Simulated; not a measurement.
Several starts with the same atoms were relaxed. SiH2, drawn as [SiH2]. Multiplicity 1 throughout.

Atoms are numbered as in this geometry, which each start damages in one way:

```xyz
3

Si     0.0650    -0.0026     0.6512
H     -0.0365    -1.1115    -0.3265
H     -0.0285     1.1140    -0.3248
```
Charge 0, spin multiplicity 1.

Calculation: frozen-core CCSD(T)/def2-TZVP, restricted as run.

```csv
,start,first stationary point,final structure,point group,ΔE (kcal/mol)
A,bond Si1-H2 stretched by 0.5 A,minimum,same bonds,C2v,0.0
B,all coordinates scaled by 1.25,minimum,same bonds,C2v,0.0
C,bond Si1-H3 stretched by 0.5 A,minimum,same bonds,C2v,0.0
D,all coordinates scaled by 0.88,minimum,same bonds,C2v,0.0
```

ΔE is the electronic energy of the final structure above the lowest one found. Bonds are judged by distance (1.2 times the sum of covalent radii, 1.32 for bridging hydrogen, 1.5 where pieces are held stiffly; atoms across a flat four-ring of two O, N, S or halogen bridges, and doubly bridged s-block atoms, are not joined). These are local relaxations, not a global search.
The log notes that the restricted HF determinant, a minimum among restricted ones, is lowered by spin polarisation, as is common in HF with low-lying triplets, stretched bonds or diradicals.
